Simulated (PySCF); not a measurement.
A species of formula C3H4F2 has this rotational fingerprint, computed with PBE0-D3(BJ)/def2-SVP geometry optimisation, gas phase (PySCF 2.14.0):

* Rotational constants: A = 11617, B = 3583, C = 3088 MHz
* Dipole components: |μa| = 0.00 D, |μb| = 1.03 D, |μc| = 0.00 D
* Inertial defect: -20.90 u·Å²
* κ: -0.88

**Question.** Which structure is it? (One computed conformer of each.)
A. `C1[C@H]([C@@H]1F)F`
B. `C/C(F)=C\F`
C. `[F:1]/[CH:2]=[CH:3]/[CH2:4][F:5]` with C2–C3–C4–F5 0°

**Answer.** A. It is F[C@@H]1C[C@H]1F, an asymmetric top, point group C2. The candidates at the same level (rigid rotor, commonest isotopes):

```csv
SMILES,A (MHz),B (MHz),C (MHz),μa (D),μb (D),μc (D),Δ (u·Å²),point group,rotor
F/C=C/CF,16201,2571,2251,0.86,1.34,0.00,-3.19,Cs,near-prolate asymmetric top
F[C@@H]1C[C@H]1F,11617,3583,3088,0.00,1.03,0.00,-20.90,C2,asymmetric top
C/C(F)=C\F,9051,3812,2728,0.24,0.59,0.00,-3.18,Cs,asymmetric top
```

`C/C(F)=C\F` has A 22 % too low; `F/C=C/CF` has A 39 % too high. In the right answer the symmetry axis of this C2 structure is b, so μa and μc vanish by symmetry. No structure here is proved a minimum.

Timing: 3 timed runs behind this (PBE0-D3(BJ)/def2-SVP geometry optimisation; inputs of 9 atoms) took 20 to 25 s of wall time each, on one thread of Arm Neoverse V1 (where recorded). Some hosts were shared, so the times are rough.
